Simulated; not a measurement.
Reaction: CS (SMILES [S+]#[C-]) → CS+ (parent SMILES [C-]#[S+], doublet) + e-
Each species at its own B3LYP-D3(BJ)/def2-TZVP minimum.

Wanted: adiabatic ionisation energy (0 K, harmonic B3LYP-D3(BJ) zero-point energies), in eV. Open shells are spin-unrestricted; no spin-orbit coupling. CBS(X,Y): correlation extrapolated as X^-3, Hartree-Fock from the larger set (Q,5: extrapolated as (X+1)exp(-9√X)). A bracket is a step between two methods taken in the basis named. The functionals are non-relativistic, so their misses hold any scalar relativity. 'core' is core correlation in cc-pwCVTZ (1s frozen past Ne), 'X2C' scalar relativity in cc-pVTZ-DK, both at CCSD(T). The T1 diagnostic of CS ([C-]#[S+], singlet) reaches 0.025 in the sets run. The UHF reference of CS+ (parent SMILES [C-]#[S+], doublet) is spin-contaminated (<S^2> up to 0.71 over the pure value in the sets run).

Measured: 11.33 eV (CCCBDB table in ASE).

Task: What does PBE/def2-TZVPD give here, and how do the other levels compare?

Result: PBE gives 11.26 eV, 0.07 eV below it. Errors of the others: r2SCAN/def2-TZVPD -0.16; PBE0/def2-TZVPD -0.04; wB97M-V/def2-TZVPD 0.14; CCSD(T)/CBS(cc-pV(Q+d)Z,cc-pV(5+d)Z) + core + X2C 0.09; CCSD(T)/CBS(cc-pV(Q+d)Z,cc-pV(5+d)Z) + [CCSDT(Q) - CCSD(T)]/cc-pV(Q+d)Z + [CCSDTQ - CCSDT(Q)]/cc-pV(D+d)Z + core + X2C 0.01 eV. Nearer than PBE: PBE0/def2-TZVPD, CCSD(T)/CBS(cc-pV(Q+d)Z,cc-pV(5+d)Z) + [CCSDT(Q) - CCSD(T)]/cc-pV(Q+d)Z + [CCSDTQ - CCSDT(Q)]/cc-pV(D+d)Z + core + X2C.
